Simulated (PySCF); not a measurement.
# SiH2O2 (SMILES O[Si]O): a chain of runs, part 3 of 4

PySCF 2.14.0.

## 6. A single-point energy at CCSD(T)/aug-pc-1 (run 5)

Input file input.py:

```python
from pyscf import gto, cc

system = gto.Mole()
system.atom = '''
O     -1.516223    -0.090223    -0.304908
Si    -0.121102    -0.519780     0.369308
O      1.252559     0.145393     0.153175
H     -1.582955     0.635538    -0.907137
H      1.130816    -1.026080     1.072352
'''
system.basis = 'aug-pc-1'
system.charge = 0
system.max_memory = 1860
system.verbose = 4
system.build()

mf = system.RHF()
mf.kernel()

mycc = cc.CCSD(mf, frozen=7)
mycc.kernel()
e_t = mycc.ccsd_t()
energy = mycc.e_tot + e_t
print('E(%s) = %.9f' % ('CCSD(T)', energy))
mf.analyze()
```

Started as:

```sh
OMP_NUM_THREADS=1 python input.py
```

The program printed:

```text
PySCF version 2.14.0

[INPUT] num. atoms = 5
[INPUT] num. electrons = 32
[INPUT] charge = 0
[INPUT] spin (= nelec alpha-beta = 2S) = 0
[INPUT] symmetry False subgroup None
[INPUT] Mole.unit = angstrom
[INPUT] Symbol           X                Y                Z      unit          X                Y                Z       unit  Magmom
[INPUT]  1 O     -1.516223000000  -0.090223000000  -0.304908000000 AA   -2.865246213766  -0.170496760137  -0.576192613189 Bohr   0.0
[INPUT]  2 Si    -0.121102000000  -0.519780000000   0.369308000000 AA   -0.228849613137  -0.982241845026   0.697890975611 Bohr   0.0
[INPUT]  3 O      1.252559000000   0.145393000000   0.153175000000 AA    2.366993464859   0.274752950429   0.289458799130 Bohr   0.0
[INPUT]  4 H     -1.582955000000   0.635538000000  -0.907137000000 AA   -2.991351417511   1.200992761754  -1.714240487460 Bohr   0.0
[INPUT]  5 H      1.130816000000  -1.026080000000   1.072352000000 AA    2.136932537276  -1.939010181894   2.026451589130 Bohr   0.0

nuclear repulsion = 105.667174428571
number of shells = 13
number of NR pGTOs = 137
number of NR cGTOs = 91
basis = aug-pc-1
ecp = {}

******** <class 'pyscf.scf.hf.RHF'> ********
method = RHF
initial guess = minao
damping factor = 0
level_shift factor = 0
DIIS = <class 'pyscf.scf.diis.CDIIS'>
diis_start_cycle = 1
diis_space = 8
diis_damp = 0
SCF conv_tol = 1e-09
SCF conv_tol_grad = None
SCF max_cycles = 50
direct_scf = True
direct_scf_tol = 1e-13
Set gradient conv threshold to 3.16228e-05
Initial guess from minao.
init E= -439.92947139531
  HOMO = -0.277611913175982  LUMO = -0.0365715069860983  gap/eV = 6.55904
cycle= 1 E= -439.579766093936  delta_E= 0.35  |g|= 0.765  |ddm|= 2.71
  HOMO = -0.287818757815978  LUMO = 0.0238069688430009  gap/eV = 8.47977
cycle= 2 E= -439.601525142275  delta_E= -0.0218  |g|= 0.746  |ddm|= 1.35
  HOMO = -0.363603876224125  LUMO = 0.0229308245924726  gap/eV = 10.51814
cycle= 3 E= -439.711309878584  delta_E= -0.11  |g|= 0.0789  |ddm|= 0.688
  HOMO = -0.355167097764552  LUMO = 0.0249840655921405  gap/eV = 10.34444
cycle= 4 E= -439.712899023001  delta_E= -0.00159  |g|= 0.0345  |ddm|= 0.111
  HOMO = -0.35565016022723  LUMO = 0.0259199666737207  gap/eV = 10.38305
cycle= 5 E= -439.713224688529  delta_E= -0.000326  |g|= 0.00664  |ddm|= 0.0564
  HOMO = -0.355883094535421  LUMO = 0.0258595630315144  gap/eV = 10.38775
cycle= 6 E= -439.71325503195  delta_E= -3.03e-05  |g|= 0.00243  |ddm|= 0.0213
  HOMO = -0.355511158849189  LUMO = 0.0259380337250854  gap/eV = 10.37976
cycle= 7 E= -439.713262950377  delta_E= -7.92e-06  |g|= 0.00117  |ddm|= 0.0116
  HOMO = -0.355411806477686  LUMO = 0.0259895220238593  gap/eV = 10.37846
cycle= 8 E= -439.713265283463  delta_E= -2.33e-06  |g|= 0.000448  |ddm|= 0.00743
  HOMO = -0.355302439094121  LUMO = 0.0260142904953615  gap/eV = 10.37616
cycle= 9 E= -439.713265625242  delta_E= -3.42e-07  |g|= 9.28e-05  |ddm|= 0.00347
  HOMO = -0.355303812679355  LUMO = 0.0260147932821897  gap/eV = 10.37621
cycle= 10 E= -439.713265634725  delta_E= -9.48e-09  |g|= 3.19e-05  |ddm|= 0.000387
  HOMO = -0.355302730863043  LUMO = 0.0260146603048499  gap/eV = 10.37617
cycle= 11 E= -439.713265635909  delta_E= -1.18e-09  |g|= 9.9e-06  |ddm|= 0.000121
  HOMO = -0.355302863228317  LUMO = 0.0260148803612785  gap/eV = 10.37618
cycle= 12 E= -439.713265635984  delta_E= -7.55e-11  |g|= 6.62e-06  |ddm|= 3.45e-05
  HOMO = -0.355302346155904  LUMO = 0.0260148988365003  gap/eV = 10.37617
Extra cycle  E= -439.713265635995  delta_E= -1.03e-11  |g|= 5.36e-06  |ddm|= 1.14e-05
converged SCF energy = -439.713265635995

******** <class 'pyscf.cc.ccsd.CCSD'> ********
CC2 = 0
CCSD nocc = 9, nmo = 84
frozen orbitals 7
max_cycle = 50
direct = 0
conv_tol = 1e-07
conv_tol_normt = 1e-05
diis_space = 6
diis_start_cycle = 0
diis_start_energy_diff = 1e+09
Init t2, MP2 energy = -440.228085077781  E_corr(MP2) -0.514819441785814
Init E_corr(CCSD) = -0.51481944179467
cycle = 1  E_corr(CCSD) = -0.494124827975283  dE = 0.0206946138  norm(t1,t2) = 0.09311
cycle = 2  E_corr(CCSD) = -0.516733953803248  dE = -0.0226091258  norm(t1,t2) = 0.0381369
cycle = 3  E_corr(CCSD) = -0.514499554868976  dE = 0.00223439893  norm(t1,t2) = 0.0269625
cycle = 4  E_corr(CCSD) = -0.51684521371414  dE = -0.00234565885  norm(t1,t2) = 0.0084136
cycle = 5  E_corr(CCSD) = -0.517354592942134  dE = -0.000509379228  norm(t1,t2) = 0.00241506
cycle = 6  E_corr(CCSD) = -0.517233525695967  dE = 0.000121067246  norm(t1,t2) = 0.000940938
cycle = 7  E_corr(CCSD) = -0.517170862349557  dE = 6.26633464e-05  norm(t1,t2) = 0.000356166
cycle = 8  E_corr(CCSD) = -0.517180285629879  dE = -9.42328032e-06  norm(t1,t2) = 0.000169968
cycle = 9  E_corr(CCSD) = -0.51718866608439  dE = -8.38045451e-06  norm(t1,t2) = 9.13848e-05
cycle = 10  E_corr(CCSD) = -0.517184333413116  dE = 4.33267127e-06  norm(t1,t2) = 3.89933e-05
cycle = 11  E_corr(CCSD) = -0.517185837421817  dE = -1.5040087e-06  norm(t1,t2) = 1.76633e-05
cycle = 12  E_corr(CCSD) = -0.517184582604686  dE = 1.25481713e-06  norm(t1,t2) = 6.90267e-06
cycle = 13  E_corr(CCSD) = -0.517184642861168  dE = -6.02564822e-08  norm(t1,t2) = 3.15223e-06
CCSD converged
E(CCSD) = -440.2304502788559  E_corr = -0.5171846428611682
CCSD(T) correction = -0.0199665491986073
E(CCSD(T)) = -440.250416828
**** SCF Summaries ****
Total Energy =                        -439.713265635994730
Nuclear Repulsion Energy =             105.667174428571258
One-electron Energy =                 -819.321312820233516
Two-electron Energy =                  273.940872755667556
Two-electron Coulomb Energy =          311.457527163168038
DFT Exchange-Correlation Energy =      -37.516654407500482
HOMO-LUMO gap [eV] =                    10.376170749571225
**** MO energy ****
MO #1   energy= -68.8047217345898  occ= 2
MO #2   energy= -20.5952484120915  occ= 2
MO #3   energy= -20.5296780437165  occ= 2
MO #4   energy= -6.17881035419692  occ= 2
MO #5   energy= -4.29069793691688  occ= 2
MO #6   energy= -4.28812650267196  occ= 2
MO #7   energy= -4.28610267333559  occ= 2
MO #8   energy= -1.40691978793039  occ= 2
MO #9   energy= -1.29497072814349  occ= 2
MO #10  energy= -0.798922940505453 occ= 2
MO #11  energy= -0.653221840431804 occ= 2
MO #12  energy= -0.628027471866366 occ= 2
MO #13  energy= -0.584509880522486 occ= 2
MO #14  energy= -0.533402207773563 occ= 2
MO #15  energy= -0.491107619732427 occ= 2
MO #16  energy= -0.355302346155904 occ= 2
MO #17  energy= 0.0260148988365003 occ= 0
MO #18  energy= 0.0385329952547422 occ= 0
MO #19  energy= 0.0432541944574017 occ= 0
MO #20  energy= 0.0461840904739495 occ= 0
MO #21  energy= 0.0734544193313855 occ= 0
MO #22  energy= 0.0832655254573966 occ= 0
MO #23  energy= 0.0996817455290069 occ= 0
MO #24  energy= 0.124128713974089  occ= 0
MO #25  energy= 0.149784511299295  occ= 0
MO #26  energy= 0.157518951094989  occ= 0
MO #27  energy= 0.160305984295051  occ= 0
MO #28  energy= 0.167058447122182  occ= 0
MO #29  energy= 0.190888879719782  occ= 0
MO #30  energy= 0.198858353329451  occ= 0
MO #31  energy= 0.203621664534156  occ= 0
MO #32  energy= 0.224162447801138  occ= 0
MO #33  energy= 0.227683169213633  occ= 0
MO #34  energy= 0.2406342724048    occ= 0
MO #35  energy= 0.265685734557074  occ= 0
MO #36  energy= 0.291021052482948  occ= 0
MO #37  energy= 0.309142539471873  occ= 0
MO #38  energy= 0.310581951855577  occ= 0
MO #39  energy= 0.335706891733335  occ= 0
MO #40  energy= 0.355050655869822  occ= 0
MO #41  energy= 0.361287811624799  occ= 0
MO #42  energy= 0.370481183843039  occ= 0
MO #43  energy= 0.399637178481794  occ= 0
MO #44  energy= 0.416917391934779  occ= 0
MO #45  energy= 0.481648217605035  occ= 0
MO #46  energy= 0.485339212534158  occ= 0
MO #47  energy= 0.510298892396623  occ= 0
MO #48  energy= 0.573729747269975  occ= 0
MO #49  energy= 0.573918943205615  occ= 0
MO #50  energy= 0.598334492150836  occ= 0
MO #51  energy= 0.614003910727342  occ= 0
MO #52  energy= 0.617891493883485  occ= 0
MO #53  energy= 0.643323919608243  occ= 0
MO #54  energy= 0.68138579946713   occ= 0
MO #55  energy= 0.738982996472042  occ= 0
MO #56  energy= 0.781125519336083  occ= 0
MO #57  energy= 0.791343753748716  occ= 0
MO #58  energy= 0.864247137812509  occ= 0
MO #59  energy= 0.936546065461271  occ= 0
MO #60  energy= 0.979587246146019  occ= 0
MO #61  energy= 1.01341982989291   occ= 0
MO #62  energy= 1.06777504223645   occ= 0
MO #63  energy= 1.08964377559554   occ= 0
MO #64  energy= 1.09785221943111   occ= 0
MO #65  energy= 1.22501992047628   occ= 0
MO #66  energy= 1.34791258307711   occ= 0
MO #67  energy= 1.39657514234907   occ= 0
MO #68  energy= 1.39694647306781   occ= 0
MO #69  energy= 1.42311250718822   occ= 0
MO #70  energy= 1.51482240072901   occ= 0
MO #71  energy= 1.61762306898806   occ= 0
MO #72  energy= 1.71644017888762   occ= 0
MO #73  energy= 1.8170786132266    occ= 0
MO #74  energy= 2.13332360289919   occ= 0
MO #75  energy= 2.2042102028359    occ= 0
MO #76  energy= 2.24615844773308   occ= 0
MO #77  energy= 2.26490058085071   occ= 0
MO #78  energy= 2.4603640923627    occ= 0
MO #79  energy= 2.49416204116954   occ= 0
MO #80  energy= 2.66901595764691   occ= 0
MO #81  energy= 2.73831822099664   occ= 0
MO #82  energy= 2.78735651669317   occ= 0
MO #83  energy= 2.79979877280462   occ= 0
MO #84  energy= 2.84048761326947   occ= 0
MO #85  energy= 2.88843300648946   occ= 0
MO #86  energy= 2.98486567371694   occ= 0
MO #87  energy= 3.05315996833379   occ= 0
MO #88  energy= 3.21384928598286   occ= 0
MO #89  energy= 3.42157780626601   occ= 0
MO #90  energy= 3.55401278697171   occ= 0
MO #91  energy= 4.02535422016751   occ= 0
 ** Mulliken pop on meta-lowdin orthogonal AOs  **
 ** Mulliken pop  **
pop of  0 O 1s            1.99999
pop of  0 O 2s            1.61852
pop of  0 O 3s            0.00172
pop of  0 O 4s            0.00490
pop of  0 O 2px           1.77736
pop of  0 O 2py           1.64674
pop of  0 O 2pz           1.68201
pop of  0 O 3px           0.00417
pop of  0 O 3py           0.00565
pop of  0 O 3pz           0.00576
pop of  0 O 4px           0.00500
pop of  0 O 4py           0.00358
pop of  0 O 4pz           0.00428
pop of  0 O 3dxy          0.00296
pop of  0 O 3dyz          0.00171
pop of  0 O 3dz^2         0.00107
pop of  0 O 3dxz          0.00343
pop of  0 O 3dx2-y2       0.00357
pop of  0 O 4dxy          0.00122
pop of  0 O 4dyz          0.00109
pop of  0 O 4dz^2         0.00065
pop of  0 O 4dxz          0.00094
pop of  0 O 4dx2-y2       0.00109
pop of  1 Si 1s           2.00000
pop of  1 Si 2s           1.99987
pop of  1 Si 3s           1.16826
pop of  1 Si 4s           0.01878
pop of  1 Si 5s           0.00237
pop of  1 Si 2px          1.99998
pop of  1 Si 2py          1.99999
pop of  1 Si 2pz          1.99999
pop of  1 Si 3px          0.46818
pop of  1 Si 3py          0.58793
pop of  1 Si 3pz          0.52357
pop of  1 Si 4px          0.01501
pop of  1 Si 4py          0.00690
pop of  1 Si 4pz          0.00598
pop of  1 Si 5px          0.00161
pop of  1 Si 5py          0.00036
pop of  1 Si 5pz          0.00031
pop of  1 Si 3dxy         0.01782
pop of  1 Si 3dyz         0.00557
pop of  1 Si 3dz^2        0.00911
pop of  1 Si 3dxz         0.02076
pop of  1 Si 3dx2-y2      0.02725
pop of  1 Si 4dxy         0.00447
pop of  1 Si 4dyz         0.00056
pop of  1 Si 4dz^2        0.00099
pop of  1 Si 4dxz         0.00377
pop of  1 Si 4dx2-y2      0.00195
pop of  2 O 1s            1.99999
pop of  2 O 2s            1.77124
pop of  2 O 3s            0.00287
pop of  2 O 4s            0.00519
pop of  2 O 2px           1.69485
pop of  2 O 2py           1.69239
pop of  2 O 2pz           1.67352
pop of  2 O 3px           0.00257
pop of  2 O 3py           0.01067
pop of  2 O 3pz           0.01044
pop of  2 O 4px           0.00239
pop of  2 O 4py           0.00720
pop of  2 O 4pz           0.00637
pop of  2 O 3dxy          0.00612
pop of  2 O 3dyz          0.00243
pop of  2 O 3dz^2         0.00245
pop of  2 O 3dxz          0.00456
pop of  2 O 3dx2-y2       0.00573
pop of  2 O 4dxy          0.00123
pop of  2 O 4dyz          0.00064
pop of  2 O 4dz^2         0.00072
pop of  2 O 4dxz          0.00089
pop of  2 O 4dx2-y2       0.00077
pop of  3 H 1s            0.61817
pop of  3 H 2s            0.01096
pop of  3 H 3s            0.00581
pop of  3 H 2px           0.00179
pop of  3 H 2py           0.00240
pop of  3 H 2pz           0.00233
pop of  3 H 3px           0.00223
pop of  3 H 3py           0.00041
pop of  3 H 3pz           0.00027
pop of  4 H 1s            0.75525
pop of  4 H 2s            0.01043
pop of  4 H 3s            0.00201
pop of  4 H 2px           0.00369
pop of  4 H 2py           0.00502
pop of  4 H 2pz           0.00309
pop of  4 H 3px           0.00123
pop of  4 H 3py           0.00040
pop of  4 H 3pz           0.00053
 ** Mulliken atomic charges  **
charge of    0O =     -0.77739
charge of    1Si =      1.10865
charge of    2O =     -0.90523
charge of    3H =      0.35562
charge of    4H =      0.21835
Dipole moment(X, Y, Z, Debye): -2.27409, -0.12810, -0.42850
```

It took 41 s on 1 thread of Intel Xeon at 2.50GHz (Skylake/Cascade Lake), shared host; peak memory 0.47 GiB.

[end of part 3 of 4]
